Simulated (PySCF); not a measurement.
**triplet C3H2O at 6 levels**

Aim: a comparison of 6 runs (U-revPBE/def2-SVPD, UBLYP/def2-SVPD, UM06-L/def2-SVPD, UPBE/def2-SVPD, USVWN5/def2-SVPD, UCCSD(T)/def2-SVPD) of triplet C3H2O. Input form: a Python script.

The calculation is run with PySCF 2.14.0.

## 1. The system as given

C3H2O: 6 atoms, total charge 0, spin state triplet. As SMILES of the parent species, `O=c1cc1`. The coordinates come from a PBE0-D4/def2-TZVP relaxation. That shape belongs to the parent species and isn't relaxed for this state.

Bond lengths: O1–C2 1.196 Å, C2–C3 1.424 Å, C2–C4 1.424 Å, C3–C4 1.339 Å, C3–H5 1.083 Å, C4–H6 1.083 Å. Angles: O1–C2–C3 152.0°, O1–C2–C4 152.0°, C3–C2–C4 56.1°, C2–C3–C4 62.0°, C2–C4–C3 62.0°, C2–C3–H5 154.0°, C4–C3–H5 144.1°, C2–C4–H6 154.0°, C3–C4–H6 144.1°.

## 2. A single-point energy at U-revPBE/def2-SVPD (run 1)

File job.py:

```python
from pyscf import gto, dft

system = gto.Mole()
system.atom = '''
O     -0.019410    -1.860760     0.851810
C     -0.008060    -0.772930     0.353820
C      0.589100     0.229390    -0.462270
C     -0.581400     0.509900     0.123850
H      1.361720     0.623210    -1.110520
H     -1.341940     1.271190     0.243330
'''
system.spin = 2
system.basis = 'def2-svpd'
system.charge = 0
system.max_memory = 1860
system.verbose = 3
system.build()

myscf = dft.UKS(system)
myscf.xc = 'revpbe'
myscf.grids.level = 5
myscf.conv_tol = 1e-10
myscf.kernel()
if not myscf.converged:
    myscf = myscf.newton().run(myscf.mo_coeff, myscf.mo_occ)

e_tot = myscf.e_tot
print(f'total energy: {e_tot:.8f} hartree')
```

The run is started by

```sh
$ OMP_NUM_THREADS=1 python job.py
```

The log of the run:

```text
WARN: HOMO -0.102417833767691 >= LUMO -0.303530273443186

WARN: HOMO -0.0528418913955679 >= LUMO -0.156719424703437

WARN: HOMO -0.0528927294250643 >= LUMO -0.223951819615983

WARN: HOMO -0.0866836069757593 >= LUMO -0.225528849114258

WARN: HOMO -0.0866069958116986 >= LUMO -0.234493620024175

WARN: HOMO -0.0839994923898431 >= LUMO -0.228697842007207

WARN: HOMO -0.0839489880367323 >= LUMO -0.228801186257162

WARN: HOMO -0.0840280638143414 >= LUMO -0.228734997619851

WARN: HOMO -0.0840407164937482 >= LUMO -0.228731530955515

WARN: HOMO -0.0840401806178193 >= LUMO -0.228728157450791

WARN: HOMO -0.0840394198599719 >= LUMO -0.228727104989404

WARN: HOMO -0.0840402237857099 >= LUMO -0.228728205362687

WARN: HOMO -0.0840404914574528 >= LUMO -0.228727889871218

converged SCF energy = -190.338296282857  <S^2> = 2.0097881  2S+1 = 3.0065183
total energy: -190.33829628 hartree
```

It took 33 s on 1 thread of Arm Neoverse V1, shared host; peak memory 0.51 GiB.

## 3. The energy at UBLYP/def2-SVPD (run 2)

File job.py:

```python
from pyscf import gto, dft

mol = gto.M(
    atom='''
O       -0.019410      -1.860760       0.851810
C       -0.008060      -0.772930       0.353820
C        0.589100       0.229390      -0.462270
C       -0.581400       0.509900       0.123850
H        1.361720       0.623210      -1.110520
H       -1.341940       1.271190       0.243330
''',
    spin=2,
    max_memory=1860,
    basis='def2-svpd',
    verbose=3,
    charge=0,
)

ks = dft.UKS(mol)
ks.xc = 'blyp'
ks.conv_tol = 1e-10
ks.grids.level = 5
ks.kernel()
if not ks.converged:
    ks = ks.newton().run(ks.mo_coeff, ks.mo_occ)

e_final = ks.e_tot
print('E = %.10f Eh' % e_final)
```

The run is started by

```sh
$ OMP_NUM_THREADS=1 python job.py
```

The log of the run:

```text
WARN: HOMO -0.10036366328147 >= LUMO -0.300598037210472

WARN: HOMO -0.0498920618640262 >= LUMO -0.145327902224688

WARN: HOMO -0.047645275040805 >= LUMO -0.222824756237654

WARN: HOMO -0.0846359366865825 >= LUMO -0.224961637249592

WARN: HOMO -0.083729450643919 >= LUMO -0.233988890914127

WARN: HOMO -0.0807637849350975 >= LUMO -0.227603144692869

WARN: HOMO -0.0807121967923643 >= LUMO -0.22788097116773

WARN: HOMO -0.0807761436941949 >= LUMO -0.227803096144674

WARN: HOMO -0.0807823856622387 >= LUMO -0.227794755812615

WARN: HOMO -0.080782358806657 >= LUMO -0.227792580171828

WARN: HOMO -0.0807814284396824 >= LUMO -0.227791131607385

WARN: HOMO -0.080782550237867 >= LUMO -0.227792429100289

WARN: HOMO -0.0807825765704115 >= LUMO -0.227792558041193

WARN: HOMO -0.0807828208402586 >= LUMO -0.227792454972406

converged SCF energy = -190.329440861937  <S^2> = 2.0084232  2S+1 = 3.0056102
E = -190.3294408619 Eh
```

Run time: 33 s. Hardware: 1 thread of Arm Neoverse V1, shared host; peak memory 0.51 GiB.

Run 3 isn't shown in full; the table further down has it.

## 4. A single-point energy at UPBE/def2-SVPD (run 4)

File job.py:

```python
from pyscf import gto, dft

mol = gto.M(
    atom=[
    ('O', (-0.019410, -1.860760, 0.851810)),
    ('C', (-0.008060, -0.772930, 0.353820)),
    ('C', (0.589100, 0.229390, -0.462270)),
    ('C', (-0.581400, 0.509900, 0.123850)),
    ('H', (1.361720, 0.623210, -1.110520)),
    ('H', (-1.341940, 1.271190, 0.243330)),
],
    spin=2,
    max_memory=1860,
    verbose=3,
    charge=0,
    basis='def2-svpd',
)

mf = dft.UKS(mol, xc='pbe')
mf.conv_tol = 1e-10
mf.grids.level = 5
mf.kernel()
if not mf.converged:
    mf = mf.newton().run(mf.mo_coeff, mf.mo_occ)

e_tot = mf.e_tot
print(f'total energy: {e_tot:.8f} hartree')
```

The run is started by

```sh
$ OMP_NUM_THREADS=1 python job.py
```

The log of the run:

```text
WARN: HOMO -0.105362252608596 >= LUMO -0.305562873810995

WARN: HOMO -0.0537470097357202 >= LUMO -0.158314096912018

WARN: HOMO -0.0548926101551115 >= LUMO -0.226826093250382

WARN: HOMO -0.0888120424737209 >= LUMO -0.22872168013814

WARN: HOMO -0.0886226956481639 >= LUMO -0.237732458962993

WARN: HOMO -0.0860517516007526 >= LUMO -0.231956693558588

WARN: HOMO -0.0860153042562612 >= LUMO -0.232088813408109

WARN: HOMO -0.0860811622154229 >= LUMO -0.232026483386925

WARN: HOMO -0.0860909019946821 >= LUMO -0.232023011788319

WARN: HOMO -0.0860909408094948 >= LUMO -0.232020234146964

WARN: HOMO -0.0860902395406011 >= LUMO -0.232018941261325

WARN: HOMO -0.0860909915517953 >= LUMO -0.232020015828458

WARN: HOMO -0.0860912338181725 >= LUMO -0.232019772908765

converged SCF energy = -190.163014887664  <S^2> = 2.0088336  2S+1 = 3.0058833
total energy: -190.16301489 hartree
```

Wall time 31 s (1 thread of Arm Neoverse V1, shared host); peak memory 0.52 GiB.

Run 5 isn't shown in full; the table further down has it.

## 5. The energy at UCCSD(T)/def2-SVPD (run 6)

File run.py:

```python
from pyscf import gto, cc

mol = gto.Mole()
mol.atom = '''
O       -0.019410      -1.860760       0.851810
C       -0.008060      -0.772930       0.353820
C        0.589100       0.229390      -0.462270
C       -0.581400       0.509900       0.123850
H        1.361720       0.623210      -1.110520
H       -1.341940       1.271190       0.243330
'''
mol.spin = 2
mol.basis = 'def2-svpd'
mol.verbose = 3
mol.max_memory = 1860
mol.charge = 0
mol.build()

mf = mol.UHF()
mf.conv_tol = 1e-10
mf.kernel()
if not mf.converged:
    mf = mf.newton().run(mf.mo_coeff, mf.mo_occ)

mycc = cc.CCSD(mf, frozen=4)
mycc.kernel()
e_t = mycc.ccsd_t()
e_tot = mycc.e_tot + e_t
print('Final energy', e_tot)
```

The run is started by

```sh
$ OMP_NUM_THREADS=1 python run.py
```

The log of the run:

```text
WARN: HOMO 0.0398575067366531 >= LUMO -0.252573362968191

converged SCF energy = -189.269370008048  <S^2> = 2.1105324  2S+1 = 3.0728048
E(UCCSD) = -189.8391866333368  E_corr = -0.5698166252885757
UCCSD(T) correction = -0.0246761810095128
Final energy -189.86386281434628
```

Wall time 4.9 min (1 thread of Arm Neoverse V1, shared host); peak memory 3.6 GiB.

## 6. All runs side by side

| run | level | integration grid | frozen core orbitals | energy (Eh) | dipole moment (D) of the reference | HOMO energy (eV) | ⟨S²⟩ | wall time |
| --- | --- | --- | --- | --- | --- | --- | --- | --- |
| 1 | U-revPBE/def2-SVPD | 5 | – | -190.338296 | 1.24 | -2.29 | 2.010 | 33 s |
| 2 | UBLYP/def2-SVPD | 5 | – | -190.329441 | 1.29 | -2.20 | 2.008 | 33 s |
| 3 | UM06-L/def2-SVPD | 5 | – | -190.359361 | 1.27 | -2.40 | 2.016 | 100 s |
| 4 | UPBE/def2-SVPD | 5 | – | -190.163015 | 1.28 | -2.34 | 2.009 | 31 s |
| 5 | USVWN5/def2-SVPD | 5 | – | -188.791031 | 1.41 | -2.43 | 2.005 | 21 s |
| 6 | UCCSD(T)/def2-SVPD | – | 4 | -189.863863 | 0.75 | -6.31 | 2.111 | 4.9 min |

## 7. Outcome

```
                                                         quantity          value
                                              run 6: total energy  -189.86386 Eh
                      run 6: dipole moment (Hartree–Fock density)         0.75 D
run 6: HOMO energy (Hartree–Fock orbitals) (highest over α and β)       -6.31 eV
 run 6: LUMO energy (Hartree–Fock orbitals) (lowest over α and β)        0.32 eV
               run 6: correlation energy (4 core orbitals frozen)     -594.5 mEh
                                            run 6: (T) correction     -24.68 mEh
                         run 6: ⟨S²⟩ of the reference determinant          2.111
                                             run 6: T1 diagnostic          0.036
```

What this shows: Over runs 1, 2, 3, 4, 5 the dipole moment (its size) runs from 1.24 D (U-revPBE/def2-SVPD) to 1.41 D (USVWN5/def2-SVPD). Totals of different functionals can't be ranked against each other. Spin contamination of the reference: run 6 ⟨S²⟩ = 2.11. All runs together took 8.5 min, the longest 4.9 min.
